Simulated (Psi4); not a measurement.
# SiH3O− (SMILES [O-][SiH3]) at MN15/cc-pVDZ (sweep point 3)

What is the vertical ionisation energy of SiH3O− at MN15/cc-pVDZ (sweep point 3)? 

The results are computed with Psi4 1.11.

### Step 1. Starting point

SiH3O−: 5 atoms, total charge -1, spin state singlet. As SMILES, `[O-][SiH3]`. The coordinates come from a GFN2-xTB relaxation.

Bond lengths: O1–Si2 1.535 Å, Si2–H3 1.516 Å, Si2–H4 1.516 Å, Si2–H5 1.516 Å. Angles: O1–Si2–H3 116.1°, O1–Si2–H4 116.1°, O1–Si2–H5 116.1°, H3–Si2–H4 102.1°, H3–Si2–H5 102.1°, H4–Si2–H5 102.1°.

### Step 2. The energy at MN15/cc-pVDZ (sweep point 3)

h3osi.dat

```
memory 1600 MB

molecule m {
  -1 1
  O     -1.444170     0.271390     0.700100
  Si    -0.082700     0.015600     0.039800
  H     -0.104440    -0.247420    -1.452600
  H      0.697830    -1.174610     0.561420
  H      0.933480     1.135040     0.151280
  symmetry c1
}

set {
  basis                cc-pVDZ
  puream               true
  scf_type             pk
  dft_radial_points    35
  dft_spherical_points 110
}

result, w = energy("mn15", return_wfn=True)
print_variables()
```

Run with:

```bash
psi4 -n 1 h3osi.dat h3osi.out
```

h3osi.out (excerpt; [...] marks lines left out):

```text
[...]
  Running in c1 symmetry.
[...]
  Nuclear repulsion =   58.863469211136170
[...]
  Multiplicity = 1
[...]
  Nalpha       = 13
  Nbeta        = 13
[...]
    Number of basis functions: 47
[...]
   @RKS iter   1:  -366.01835017856934   -2.94881e-01   1.75416e-02 ADIIS/DIIS
[...]
   @RKS iter   8:  -366.31473197525850   -9.43015e-09   2.12451e-07 DIIS
[...]
    Orbital Energies [Eh]
    ---------------------
    Doubly Occupied:
       1A    -65.050537     2A    -18.495739     3A     -4.926966
       4A     -3.454809     5A     -3.454799     6A     -3.452172
       7A     -0.681021     8A     -0.309482     9A     -0.161436
      10A     -0.161281    11A     -0.119274    12A     -0.045411
      13A     -0.045361
[...]
  @RKS Final Energy:  -366.31473197525850
   => Energetics <=
    Nuclear Repulsion Energy =             58.8634692111361701
    One-Electron Energy =                -630.3725773878077234
    Two-Electron Energy =                 222.7354273661624973
    DFT Exchange-Correlation Energy =     -17.5410511647494474
    Empirical Dispersion Energy =           0.0000000000000000
    VV10 Nonlocal Energy =                  0.0000000000000000
    Total Energy =                       -366.3147319752584963
[...]
 Multipole Moments:
 ------------------------------------------------------------------------------------
     Multipole            Electronic (a.u.)      Nuclear  (a.u.)        Total (a.u.)
 ------------------------------------------------------------------------------------
 L = 1.  Multiply by 2.5417464519 to convert [e a0] to [Debye]
 Dipole X            :         -2.5618716            2.8649093            0.3030377
 Dipole Y            :          0.4818906           -0.5385268           -0.0566363
 Dipole Z            :          1.2400070           -1.3881007           -0.1480937
 Magnitude           :                                                    0.3420106
[...]
```

It took 4.2 s on 1 thread of Intel Xeon Platinum 8259CL at 2.50GHz (Skylake/Cascade Lake), shared host; peak memory 0.36 GiB.

### Step 3. Doublet neutral SiH3O, same level

input.inp

```
memory 1.6 GB

molecule molecule1 {
  0 2
  O     -1.444170     0.271390     0.700100
  Si    -0.082700     0.015600     0.039800
  H     -0.104440    -0.247420    -1.452600
  H      0.697830    -1.174610     0.561420
  H      0.933480     1.135040     0.151280
  units angstrom
  symmetry c1
}

set {
  basis cc-pVDZ
  reference uks
  puream true
  scf_type pk
  dft_radial_points 35
  dft_spherical_points 110
  maxiter 150
}

energy('mn15')
```

Run with:

```bash
psi4 -i input.inp -o input.out -n 1
```

input.out (excerpt; [...] marks lines left out):

```text
[...]
  Running in c1 symmetry.
[...]
  Nuclear repulsion =   58.863469211136170
[...]
  Multiplicity = 2
[...]
  Nalpha       = 13
  Nbeta        = 12
[...]
    Number of basis functions: 47
[...]
   @UKS iter   1:  -365.93185901148587   -2.08390e-01   1.55017e-02 ADIIS/DIIS
[...]
   @UKS iter  27:  -366.20307235191780   -8.52879e-09   1.78846e-07 DIIS
[...]
   @S^2 Observed:                7.554702648E-01
[...]
    Orbital Energies [Eh]
    ---------------------
    Alpha Occupied:
       1A    -65.313471     2A    -18.888718     3A     -5.195429
       4A     -3.723173     5A     -3.721927     6A     -3.720946
       7A     -1.065841     8A     -0.578151     9A     -0.490141
      10A     -0.464942    11A     -0.454634    12A     -0.375786
      13A     -0.351552
    Alpha Virtual:
      14A      0.056102    15A      0.096711    16A      0.102884
      17A      0.113425    18A      0.285930    19A      0.293462
      20A      0.347167    21A      0.384461    22A      0.390362
      23A      0.408331    24A      0.448173    25A      0.456702
[...]
  @UKS Final Energy:  -366.20307235191780
   => Energetics <=
    Nuclear Repulsion Energy =             58.8634692111361701
    One-Electron Energy =                -622.9069058469688116
    Two-Electron Energy =                 215.1835855719820643
    DFT Exchange-Correlation Energy =     -17.3432212880671699
    Empirical Dispersion Energy =           0.0000000000000000
    VV10 Nonlocal Energy =                  0.0000000000000000
    Total Energy =                       -366.2030723519177968
[...]
 Multipole Moments:
 ------------------------------------------------------------------------------------
     Multipole            Electronic (a.u.)      Nuclear  (a.u.)        Total (a.u.)
 ------------------------------------------------------------------------------------
 L = 1.  Multiply by 2.5417464519 to convert [e a0] to [Debye]
 Dipole X            :         -2.4747176            2.8649093            0.3901917
 Dipole Y            :          0.3915158           -0.5385268           -0.1470110
 Dipole Z            :          1.3510823           -1.3881007           -0.0370184
 Magnitude           :                                                    0.4186074
[...]
```

Run time: 7.2 s. Hardware: 1 thread of Intel Xeon Platinum 8259CL at 2.50GHz (Skylake/Cascade Lake), shared host; peak memory 0.36 GiB.

### Step 4. Results

Level: MN15/cc-pVDZ (sweep point 3).

| quantity | value |
| --- | --- |
| singlet SiH3O−: total energy | -366.31473 Eh |
| singlet SiH3O−: HOMO energy | -1.23 eV |
| singlet SiH3O−: LUMO energy | 8.03 eV |
| singlet SiH3O−: HOMO–LUMO gap (to an unbound level, set by the basis) | 9.26 eV |
| doublet neutral SiH3O: total energy | -366.20307 Eh |
| doublet neutral SiH3O: dipole moment | 1.06 D |
| doublet neutral SiH3O: HOMO energy (highest over α and β) | -9.22 eV |
| doublet neutral SiH3O: LUMO energy (lowest over α and β) | -4.84 eV |
| doublet neutral SiH3O: ⟨S²⟩ | 0.755 |
| vertical ionisation energy (to the doublet neutral) | 3.038 eV |

**Reading.** Removing an electron at fixed nuclei costs 3.04 eV (293 kJ/mol). −ε(HOMO) before ionisation, 1.23 eV, is 1.80 eV below this ionisation energy.
